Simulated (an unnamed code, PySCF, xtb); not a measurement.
Protons, H atoms and electrons added to or taken from CCO. All species are isolated molecules in the gas phase. One relaxed conformer stands for each flexible species; it need not be the lowest. Strings in code marks are SMILES.

Quantity: gas-phase deprotonation enthalpy at 298 K, in kcal/mol. Enthalpy corrections at 298 K come from GFN2-xTB frequencies (xtb).

Level 1: frozen-core CCSD(T)/aug-cc-pVTZ // B3LYP-D3(BJ)/def2-TZVPD (unnamed code)
Level 2: B3LYP-D3(BJ)/def2-TZVPD (PySCF)
Level 3: PBE-D3(BJ)/def2-TZVPD // B3LYP-D3(BJ)/def2-TZVPD (PySCF)
Level 4: frozen-core MP2/aug-cc-pVTZ // B3LYP-D3(BJ)/def2-TZVPD (unnamed code)

```
species                                                                             level 1  level 2  level 3  level 4
----------------------------------------------------------------------------------  -------  -------  -------  -------
proton removed from O3: `CC[O-]`                                                      379.1    376.6    371.8    376.4
proton removed from C2: `C[CH-]O` (not the most acidic site; C–C–O–H torsion 120°)    413.5    414.2    410.0    412.0
```
